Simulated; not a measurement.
# AlFHO (charge -1): molecular dynamics, part 2 of 2

Purpose: to follow the molecule's vibrations and see whether its bonds hold. The start is relaxed first. Runs: 100 steps of 0.5 fs at constant energy, with velocities drawn for 1000 K; 100 steps of 0.5 fs under a Langevin thermostat at 50 K; 100 steps of 0.5 fs at constant energy, with velocities drawn for 200 K. SMILES of the start: [O-][AlH][F].

RKS BHLYP-D4/def2-SVP.

**12. The output, continued: dynamics from the last frame of an earlier run**

Output, continued, cut to the lines that bear on the results:

```text
md step    50: t =    25.00 fs  T =    86.6 K  F+E_penalty+E_count = -11372.22623770 eV  E_kin = 0.022398 eV  conserved = -11372.20383996 eV  (14 SCF iters)
[...]
md step    62: t =    31.00 fs  T =    82.8 K  F+E_penalty+E_count = -11372.22524249 eV  E_kin = 0.021395 eV  conserved = -11372.20384748 eV  (14 SCF iters)
[...]
md step    74: t =    37.00 fs  T =    66.7 K  F+E_penalty+E_count = -11372.22106666 eV  E_kin = 0.017241 eV  conserved = -11372.20382566 eV  (14 SCF iters)
[...]
md step    86: t =    43.00 fs  T =   159.2 K  F+E_penalty+E_count = -11372.24499398 eV  E_kin = 0.041144 eV  conserved = -11372.20384966 eV  (14 SCF iters)
[...]
md step    98: t =    49.00 fs  T =   208.8 K  F+E_penalty+E_count = -11372.25782638 eV  E_kin = 0.053974 eV  conserved = -11372.20385284 eV  (14 SCF iters)
[...]
md step    99: t =    49.50 fs  T =   207.8 K  F+E_penalty+E_count = -11372.25756047 eV  E_kin = 0.053709 eV  conserved = -11372.20385114 eV  (14 SCF iters)
[...]
md step   100: t =    50.00 fs  T =   206.2 K  F+E_penalty+E_count = -11372.25716368 eV  E_kin = 0.053314 eV  conserved = -11372.20384939 eV  (14 SCF iters)
Total energy: -11372.25730442 eV, -417.9227475447 hartree
Atom 0 at    -0.150089    -1.025810     1.392240 Å, force     0.048619     0.261992    -0.541977 eV/Å
Atom 1 at     0.023678    -0.092747     0.065410 Å, force    -0.308877    -0.256194     0.517606 eV/Å
Atom 2 at    -1.038774     0.072100    -1.250702 Å, force    -0.006292    -0.128794     0.062878 eV/Å
Atom 3 at     1.173124     0.954307    -0.271030 Å, force     0.266549     0.122996    -0.038507 eV/Å
Dipole moment:    -0.075427     0.251578    -0.547574 e Å
Checks for a lower state left out: stability, starts, cluster_reference, orbital_swaps, neighbouring_geometries, increment
```

Wall time 36 s (1 thread of Intel Xeon 6975P-C (Granite Rapids), shared host); peak memory 0.1 GiB.

**13. The trajectory**

One step in 6; energies are changes from step 0:

| time (fs) | T (K) | potential energy change (meV/atom) | total energy change (meV/atom) |
| --- | --- | --- | --- |
| 0.0 | 200 | 0.0 | 0.00 |
| 3.0 | 182 | 1.2 | 0.00 |
| 6.0 | 153 | 3.1 | 0.01 |
| 9.0 | 139 | 3.9 | 0.01 |
| 12.0 | 141 | 3.8 | 0.00 |
| 15.0 | 138 | 4.0 | 0.00 |
| 18.0 | 117 | 5.4 | 0.00 |
| 21.0 | 90 | 7.1 | 0.01 |
| 24.0 | 84 | 7.5 | 0.01 |
| 27.0 | 93 | 6.9 | 0.00 |
| 30.0 | 89 | 7.2 | 0.00 |
| 33.0 | 69 | 8.5 | 0.01 |
| 36.0 | 62 | 8.9 | 0.01 |
| 39.0 | 89 | 7.2 | 0.01 |
| 42.0 | 141 | 3.8 | 0.00 |
| 45.0 | 189 | 0.7 | 0.00 |
| 48.0 | 209 | -0.6 | 0.00 |
| 50.0 | 206 | -0.4 | 0.00 |

time (fs), T (K) and a bar:
```
      0.0        200 ############################
      2.0        191 ##########################
      4.5        166 #####################
      6.5        149 ##################
      8.5        140 ################
     11.0        140 ################
     13.0        142 ################
     15.0        138 ################
     17.5        121 ############
     19.5        102 ########
     21.5         88 #####
     24.0         84 #####
     26.0         90 ######
     28.5         93 #######
     30.5         86 #####
     32.5         72 ##
     35.0         61 
     37.0         67 #
     39.0         89 ######
     41.5        132 ##############
     43.5        168 ######################
     45.5        195 ###########################
     48.0        209 ##############################
     50.0        206 #############################
```

**14. Snapshots as a file**

Extended XYZ, with forces in eV/Å:

```xyz
4
time_fs=6.0 T=153 dE=0.0123
O    -0.135   -1.028    1.371   -0.196   -0.153    0.178
Al    0.007   -0.076    0.080    0.378    0.286   -0.454
F    -1.048    0.058   -1.262    0.273    0.033    0.347
H     1.299    0.912   -0.218   -0.455   -0.166   -0.071
4
time_fs=12.5 T=142 dE=0.0151
O    -0.122   -1.038    1.387   -0.213    0.197   -0.246
Al   -0.003   -0.074    0.087    0.223   -0.111   -0.345
F    -1.042    0.067   -1.278    0.295   -0.038    0.586
H     1.278    0.887   -0.260   -0.305   -0.049    0.005
4
time_fs=19.0 T=107 dE=0.0241
O    -0.114   -1.044    1.397   -0.215    0.417   -0.508
Al   -0.009   -0.073    0.089   -0.069   -0.598   -0.018
F    -1.030    0.074   -1.283    0.090   -0.100    0.525
H     1.219    0.857   -0.301    0.194    0.280    0.002
4
time_fs=25.0 T=87 dE=0.0293
O    -0.112   -1.040    1.395   -0.231    0.211   -0.232
Al   -0.015   -0.079    0.090    0.084   -0.392   -0.124
F    -1.017    0.080   -1.278   -0.203   -0.147    0.284
H     1.183    0.860   -0.339    0.350    0.327    0.073
4
time_fs=31.0 T=83 dE=0.0303
O    -0.114   -1.032    1.389   -0.241   -0.183    0.273
Al   -0.020   -0.090    0.090    0.648    0.330   -0.494
F    -1.008    0.082   -1.267   -0.467   -0.167   -0.024
H     1.183    0.896   -0.367    0.060    0.019    0.245
4
time_fs=37.5 T=71 dE=0.0334
O    -0.123   -1.028    1.388   -0.190   -0.230    0.280
Al   -0.016   -0.097    0.082    0.947    0.609   -0.301
F    -1.008    0.082   -1.256   -0.601   -0.155   -0.286
H     1.192    0.939   -0.367   -0.157   -0.224    0.308
4
time_fs=44.0 T=175 dE=0.0064
O    -0.136   -1.028    1.393   -0.065    0.121   -0.286
Al    0.001   -0.096    0.071    0.516    0.152    0.372
F    -1.020    0.078   -1.251   -0.434   -0.139   -0.253
H     1.183    0.954   -0.327   -0.017   -0.134    0.167
4
time_fs=50.0 T=206 dE=-0.0016
O    -0.150   -1.026    1.392    0.049    0.262   -0.542
Al    0.024   -0.093    0.065   -0.309   -0.256    0.518
F    -1.039    0.072   -1.251   -0.006   -0.129    0.063
H     1.173    0.954   -0.271    0.267    0.123   -0.038
```

On run 3: The temperature starts at 200 K and averages 119 K in the second half, where it ranges from 61 to 209 K. The total energy strays from its start by at most 0.01 meV/atom, 0.1 % of the mean kinetic energy, which is good for a step of 0.5 fs. No bond forms or breaks.

**15. Outcome**

The summary covers parts 1 to 2.

```
                                 quantity                                    value
                  relaxation of the start                  3 moves, 0.060 eV lower
                            run 1: length                      100 steps of 0.5 fs
  run 1: temperature, first and last step                           1000 and 681 K
          run 1: temperature, second half            mean 470 K, from 117 to 883 K
     run 1: potential energy, second half  +34 meV/atom from this run's first step
run 1: largest change of the total energy                            0.05 meV/atom
            run 1: bonds formed or broken                                        0
                            run 2: length                      100 steps of 0.5 fs
  run 2: temperature, first and last step                              38 and 13 K
          run 2: temperature, second half                mean 24 K, from 7 to 42 K
     run 2: potential energy, second half   +3 meV/atom from this run's first step
            run 2: bonds formed or broken                                        0
                            run 3: length                      100 steps of 0.5 fs
  run 3: temperature, first and last step                            200 and 206 K
          run 3: temperature, second half             mean 119 K, from 61 to 209 K
     run 3: potential energy, second half   +5 meV/atom from this run's first step
run 3: largest change of the total energy                            0.01 meV/atom
            run 3: bonds formed or broken                                        0
```

**Reading.** Mean temperatures of the second halves: 470 K, 24 K, 119 K. No bond formed or broke in any run. A run of 50 fs with 4 atoms shows the motion but fixes no equilibrium value.
